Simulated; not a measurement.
Reaction: SiHCl3 (SMILES Cl[SiH](Cl)Cl) → SiCl3 (SMILES Cl[Si](Cl)Cl, doublet) + H (doublet) (the H-Si bond breaks)
Each species at its own B3LYP-D3(BJ)/def2-TZVP minimum.

Property: bond dissociation energy (enthalpy at 298 K, B3LYP-D3(BJ) rigid-rotor harmonic-oscillator terms), in kcal/mol. Radicals and triplets start from unrestricted determinants; spin-orbit coupling is neglected. CBS(X,Y): correlation extrapolated as X^-3, Hartree-Fock from the larger set. A bracket is a step between two methods taken in the basis named. Functionals run without relativity, which enters their misses. Double hybrids freeze cores in their MP2 part. '+ core + X2C': CCSD(T) terms for core correlation (cc-pwCVTZ, 1s frozen past Ne) and scalar relativity (cc-pVTZ-DK). Where a partner has so few electrons that a lower coupled-cluster level is exact, that level stands in.

CCSD(T)/CBS(cc-pV(T+d)Z,cc-pV(Q+d)Z) + [CCSDT(Q) - CCSD(T)]/cc-pV(D+d)Z + core + X2C gives 93.2 kcal/mol.

Q: What does PBE/def2-TZVPD give here, and how do the other levels compare?

A: PBE gives 84.1 kcal/mol, 9.1 kcal/mol below it. Differences of the others: r2SCAN/def2-TZVPD -6.6; B3LYP/def2-TZVPD -4.5; PBE0/def2-TZVPD -6.6; wB97M-V/def2-TZVPD -0.7; B2PLYP/def2-TZVPD -3.9; CCSD(T)/CBS(cc-pV(T+d)Z,cc-pV(Q+d)Z) + core + X2C 0.2 kcal/mol. Nearer than PBE: r2SCAN/def2-TZVPD, B3LYP/def2-TZVPD, PBE0/def2-TZVPD, wB97M-V/def2-TZVPD, B2PLYP/def2-TZVPD, CCSD(T)/CBS(cc-pV(T+d)Z,cc-pV(Q+d)Z) + core + X2C.
